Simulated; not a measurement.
**Molecular dynamics of BClFH3**

Input file:

```yaml
crystal:
  periodic: [false, false, false]
  atoms:
    - { symbol: B, position_ang: [0.01124, -0.190417, 0.025741] }
    - { symbol: F, position_ang: [0.005416, 0.132466, 1.540406] }
    - { symbol: H, position_ang: [1.061542, 0.108445, -0.464484] }
    - { symbol: H, position_ang: [-1.059705, 0.039789, -0.456916] }
    - { symbol: Cl, position_ang: [0.076632, -2.165857, 0.543604] }
    - { symbol: H, position_ang: [0.042173, -1.039126, 1.623247] }
basis:
  gaussian: { orbitals: def2-SVP }
hamiltonian:
  xc: b3lyp
md:
  timestep: 0.5
  n_steps: 200
  ensemble: nve
  temperature: 100.0
  initial_velocities: maxwell_boltzmann
  seed: 5711
```

Run as:

```bash
$ dft run input.yaml --threads 1 --pin off --max-ram 2048MiB --backend cpu --events-out ev --progress --plain --runs-dir out
```

It starts at the highest image of a converged band, a first-order saddle point between two minima.

Output, in part (one step line in 4, the closing report, with atoms numbered from 0):

```
md step     0: t =     0.00 fs  T =   100.0 K  F+E_penalty+E_count = -15958.75047706 eV  E_kin = 0.051704 eV  conserved = -15958.69877306 eV  (24 SCF iters)
md step     4: t =     2.00 fs  T =    82.9 K  F+E_penalty+E_count = -15958.74151676 eV  E_kin = 0.042851 eV  conserved = -15958.69866582 eV  (23 SCF iters)
md step     8: t =     4.00 fs  T =    69.0 K  F+E_penalty+E_count = -15958.73433312 eV  E_kin = 0.035679 eV  conserved = -15958.69865369 eV  (23 SCF iters)
md step    12: t =     6.00 fs  T =    64.7 K  F+E_penalty+E_count = -15958.73220378 eV  E_kin = 0.033472 eV  conserved = -15958.69873217 eV  (23 SCF iters)
md step    16: t =     8.00 fs  T =    45.0 K  F+E_penalty+E_count = -15958.72187231 eV  E_kin = 0.023246 eV  conserved = -15958.69862644 eV  (23 SCF iters)
md step    20: t =    10.00 fs  T =    47.1 K  F+E_penalty+E_count = -15958.72297882 eV  E_kin = 0.024370 eV  conserved = -15958.69860868 eV  (25 SCF iters)
md step    24: t =    12.00 fs  T =    78.9 K  F+E_penalty+E_count = -15958.73950638 eV  E_kin = 0.040800 eV  conserved = -15958.69870679 eV  (23 SCF iters)
md step    28: t =    14.00 fs  T =   106.9 K  F+E_penalty+E_count = -15958.75392471 eV  E_kin = 0.055273 eV  conserved = -15958.69865215 eV  (30 SCF iters)
md step    32: t =    16.00 fs  T =   149.4 K  F+E_penalty+E_count = -15958.77590825 eV  E_kin = 0.077232 eV  conserved = -15958.69867672 eV  (30 SCF iters)
md step    36: t =    18.00 fs  T =   199.1 K  F+E_penalty+E_count = -15958.80169531 eV  E_kin = 0.102919 eV  conserved = -15958.69877677 eV  (29 SCF iters)
md step    40: t =    20.00 fs  T =   230.8 K  F+E_penalty+E_count = -15958.81796743 eV  E_kin = 0.119312 eV  conserved = -15958.69865580 eV  (30 SCF iters)
md step    44: t =    22.00 fs  T =   278.7 K  F+E_penalty+E_count = -15958.84285774 eV  E_kin = 0.144103 eV  conserved = -15958.69875442 eV  (30 SCF iters)
md step    48: t =    24.00 fs  T =   316.9 K  F+E_penalty+E_count = -15958.86257437 eV  E_kin = 0.163854 eV  conserved = -15958.69872033 eV  (24 SCF iters)
md step    52: t =    26.00 fs  T =   355.8 K  F+E_penalty+E_count = -15958.88265750 eV  E_kin = 0.183973 eV  conserved = -15958.69868431 eV  (29 SCF iters)
md step    56: t =    28.00 fs  T =   406.1 K  F+E_penalty+E_count = -15958.90876773 eV  E_kin = 0.209980 eV  conserved = -15958.69878765 eV  (29 SCF iters)
md step    60: t =    30.00 fs  T =   450.1 K  F+E_penalty+E_count = -15958.93136838 eV  E_kin = 0.232719 eV  conserved = -15958.69864939 eV  (23 SCF iters)
md step    64: t =    32.00 fs  T =   511.3 K  F+E_penalty+E_count = -15958.96324873 eV  E_kin = 0.264353 eV  conserved = -15958.69889545 eV  (30 SCF iters)
md step    68: t =    34.00 fs  T =   528.7 K  F+E_penalty+E_count = -15958.97197293 eV  E_kin = 0.273353 eV  conserved = -15958.69862029 eV  (22 SCF iters)
md step    72: t =    36.00 fs  T =   575.7 K  F+E_penalty+E_count = -15958.99649916 eV  E_kin = 0.297661 eV  conserved = -15958.69883840 eV  (29 SCF iters)
md step    76: t =    38.00 fs  T =   586.2 K  F+E_penalty+E_count = -15959.00187683 eV  E_kin = 0.303090 eV  conserved = -15958.69878677 eV  (29 SCF iters)
md step    80: t =    40.00 fs  T =   585.1 K  F+E_penalty+E_count = -15959.00119965 eV  E_kin = 0.302509 eV  conserved = -15958.69869026 eV  (23 SCF iters)
md step    84: t =    42.00 fs  T =   602.7 K  F+E_penalty+E_count = -15959.01046941 eV  E_kin = 0.311646 eV  conserved = -15958.69882356 eV  (23 SCF iters)
md step    88: t =    44.00 fs  T =   598.9 K  F+E_penalty+E_count = -15959.00829885 eV  E_kin = 0.309659 eV  conserved = -15958.69863984 eV  (23 SCF iters)
md step    92: t =    46.00 fs  T =   619.8 K  F+E_penalty+E_count = -15959.01931211 eV  E_kin = 0.320453 eV  conserved = -15958.69885873 eV  (29 SCF iters)
md step    96: t =    48.00 fs  T =   627.8 K  F+E_penalty+E_count = -15959.02318210 eV  E_kin = 0.324597 eV  conserved = -15958.69858482 eV  (24 SCF iters)
md step   100: t =    50.00 fs  T =   670.2 K  F+E_penalty+E_count = -15959.04550174 eV  E_kin = 0.346546 eV  conserved = -15958.69895570 eV  (29 SCF iters)
md step   104: t =    52.00 fs  T =   659.4 K  F+E_penalty+E_count = -15959.03948777 eV  E_kin = 0.340911 eV  conserved = -15958.69857709 eV  (23 SCF iters)
md step   108: t =    54.00 fs  T =   683.6 K  F+E_penalty+E_count = -15959.05243840 eV  E_kin = 0.353472 eV  conserved = -15958.69896619 eV  (29 SCF iters)
md step   112: t =    56.00 fs  T =   651.4 K  F+E_penalty+E_count = -15959.03539652 eV  E_kin = 0.336809 eV  conserved = -15958.69858783 eV  (23 SCF iters)
md step   116: t =    58.00 fs  T =   645.5 K  F+E_penalty+E_count = -15959.03267970 eV  E_kin = 0.333770 eV  conserved = -15958.69890944 eV  (24 SCF iters)
md step   120: t =    60.00 fs  T =   610.2 K  F+E_penalty+E_count = -15959.01409880 eV  E_kin = 0.315506 eV  conserved = -15958.69859263 eV  (23 SCF iters)
md step   124: t =    62.00 fs  T =   611.3 K  F+E_penalty+E_count = -15959.01493074 eV  E_kin = 0.316066 eV  conserved = -15958.69886437 eV  (22 SCF iters)
md step   128: t =    64.00 fs  T =   587.4 K  F+E_penalty+E_count = -15959.00227885 eV  E_kin = 0.303689 eV  conserved = -15958.69859010 eV  (23 SCF iters)
md step   132: t =    66.00 fs  T =   601.4 K  F+E_penalty+E_count = -15959.00985949 eV  E_kin = 0.310951 eV  conserved = -15958.69890856 eV  (23 SCF iters)
md step   136: t =    68.00 fs  T =   583.1 K  F+E_penalty+E_count = -15959.00014603 eV  E_kin = 0.301488 eV  conserved = -15958.69865848 eV  (24 SCF iters)
md step   140: t =    70.00 fs  T =   582.2 K  F+E_penalty+E_count = -15958.99979851 eV  E_kin = 0.301028 eV  conserved = -15958.69877045 eV  (23 SCF iters)
md step   144: t =    72.00 fs  T =   577.3 K  F+E_penalty+E_count = -15958.99723515 eV  E_kin = 0.298510 eV  conserved = -15958.69872521 eV  (23 SCF iters)
md step   148: t =    74.00 fs  T =   580.1 K  F+E_penalty+E_count = -15958.99872066 eV  E_kin = 0.299914 eV  conserved = -15958.69880697 eV  (23 SCF iters)
md step   152: t =    76.00 fs  T =   576.8 K  F+E_penalty+E_count = -15958.99690887 eV  E_kin = 0.298215 eV  conserved = -15958.69869385 eV  (23 SCF iters)
md step   156: t =    78.00 fs  T =   585.4 K  F+E_penalty+E_count = -15959.00146761 eV  E_kin = 0.302691 eV  conserved = -15958.69877630 eV  (23 SCF iters)
md step   160: t =    80.00 fs  T =   577.2 K  F+E_penalty+E_count = -15958.99728163 eV  E_kin = 0.298441 eV  conserved = -15958.69884030 eV  (28 SCF iters)
md step   164: t =    82.00 fs  T =   546.3 K  F+E_penalty+E_count = -15958.98118292 eV  E_kin = 0.282447 eV  conserved = -15958.69873600 eV  (23 SCF iters)
md step   168: t =    84.00 fs  T =   519.2 K  F+E_penalty+E_count = -15958.96726711 eV  E_kin = 0.268454 eV  conserved = -15958.69881330 eV  (29 SCF iters)
md step   172: t =    86.00 fs  T =   474.3 K  F+E_penalty+E_count = -15958.94386679 eV  E_kin = 0.245221 eV  conserved = -15958.69864590 eV  (23 SCF iters)
md step   176: t =    88.00 fs  T =   458.9 K  F+E_penalty+E_count = -15958.93606743 eV  E_kin = 0.237266 eV  conserved = -15958.69880150 eV  (23 SCF iters)
md step   180: t =    90.00 fs  T =   453.8 K  F+E_penalty+E_count = -15958.93330058 eV  E_kin = 0.234633 eV  conserved = -15958.69866801 eV  (23 SCF iters)
md step   184: t =    92.00 fs  T =   472.4 K  F+E_penalty+E_count = -15958.94309894 eV  E_kin = 0.244254 eV  conserved = -15958.69884472 eV  (29 SCF iters)
md step   188: t =    94.00 fs  T =   470.6 K  F+E_penalty+E_count = -15958.94191464 eV  E_kin = 0.243300 eV  conserved = -15958.69861447 eV  (24 SCF iters)
md step   192: t =    96.00 fs  T =   497.8 K  F+E_penalty+E_count = -15958.95635581 eV  E_kin = 0.257377 eV  conserved = -15958.69897927 eV  (28 SCF iters)
md step   196: t =    98.00 fs  T =   470.8 K  F+E_penalty+E_count = -15958.94208435 eV  E_kin = 0.243445 eV  conserved = -15958.69863959 eV  (23 SCF iters)
md step   200: t =   100.00 fs  T =   458.7 K  F+E_penalty+E_count = -15958.93602538 eV  E_kin = 0.237162 eV  conserved = -15958.69886290 eV  (24 SCF iters)
Total energy: -15958.93622189 eV, -586.4800887991 hartree
Atom 0 at     0.039392    -0.758543    -0.452157 Å, force    -0.669822    -0.515709     0.437354 eV/Å
Atom 1 at    -0.019022     0.829303     2.201099 Å, force     0.029573    -0.500833     0.059117 eV/Å
Atom 2 at     1.082157    -0.273692    -0.771349 Å, force     0.049546     0.080604    -0.048311 eV/Å
Atom 3 at    -1.074075    -0.286685    -0.619899 Å, force     0.562586    -0.112024    -0.011210 eV/Å
Atom 4 at     0.082005    -2.375021     0.320840 Å, force     0.043709     0.674697    -0.247736 eV/Å
Atom 5 at     0.005656    -0.015509     2.599990 Å, force    -0.015592     0.373264    -0.189215 eV/Å
Dipole moment:     0.013024    -0.179790     0.134576 e Å
```

The run went to its last step. The conserved energy stayed within 0.043 meV per atom of its start (net change -0.015 meV per atom), so the integration is sound. The kinetic energy rose, since the run started high on the potential surface and went downhill. It ends in pieces (BClH2 + FH), so much of that is their flight and rotation, not heat. A run of 0.1 ps of so small a system gives no equilibrium averages. The orbitals stay closed-shell, which can raise the energy where a bond breaks towards radicals; this wasn't checked here.

Between its relaxed ends the band would form B1–Cl5, F2–H6 and break B1–F2, Cl5–H6. These pairs go: B1–Cl5 2.04 → 1.79 Å, F2–H6 1.18 → 0.93 Å, B1–F2 1.55 → 3.09 Å, Cl5–H6 1.56 → 3.28 Å. In the last frame they stand as after the step (other bonds may differ from the relaxed reactants and products). It ends as BClH2 + FH. Pairs count as bonded within 1.25 times the sum of covalent radii (0.12 Å more for H–H).

Last frame:

```xyz
6
Properties=species:S:1:pos:R:3
B 0.039 -0.758 -0.452
F -0.019 0.829 2.201
H 1.082 -0.274 -0.771
H -1.074 -0.287 -0.620
Cl 0.082 -2.375 0.321
H 0.006 -0.015 2.600
```

Time of the run: 5.1 min on 1 thread of Arm Neoverse V1 (shared host), peak memory 0.11 GiB.
